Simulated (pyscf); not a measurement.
CH₄ + •H₂Si–Cl -> CH₃• + H₃Si–Cl, a hydrogen abstraction (doublet surface; C–H broken, H–Si formed). Optimised with ωB97X-D3(BJ)/def2-SVP in PySCF. MP2 and CC: frozen core, UHF for open shells. ΔMP2 is the change of the MP2 total energy from the triple- to the quadruple-zeta basis. Energies in kcal/mol from the separated reactants.

Small-basis levels: PySCF, no dispersion term, spherical d functions. AM1 to PM7: differences of heats of formation from MOPAC. Open shells are spin-unrestricted. 

```
level                             barrier  reaction energy
--------------------------------  -------  ---------------
HF/6-31G*                            28.8            +10.1
SVWN5/6-31G*                         18.2            +26.3
PBE/6-31G*                           22.0            +22.1
B3LYP/STO-3G                         19.2            +19.1
B3LYP/LANL2DZ                        23.9            +19.9
B3LYP/6-31G*                         24.1            +19.0
PBE/def2-SVP                         20.9            +21.0
B3LYP/def2-SVP                       22.8            +17.6
AM1                                  26.4            +21.9
CCSD(T)/def2-TZVPP + ΔMP2(QZVPP)     24.1            +15.5
```

Against the last row the barrier runs from -5.9 (SVWN5/6-31G*) to +4.7 kcal/mol (HF/6-31G*); B3LYP/6-31G* happens to lie closest here (0.0 kcal/mol apart). At SVWN5/6-31G*, and by a mere 0.1 kcal/mol at both PBE levels, this geometry lies under the separated products, so these entries may be no barriers of those levels: they are single points on another level's saddle. CCSD(T)/def2-TZVPP + ΔMP2(QZVPP) has limits of its own. One saddle was located; it need not be the lowest between these sides. The angle at the transferred H is 170°. The CCSD(T) − MP2 part came from the unnamed code, without density fitting, on the same reference.
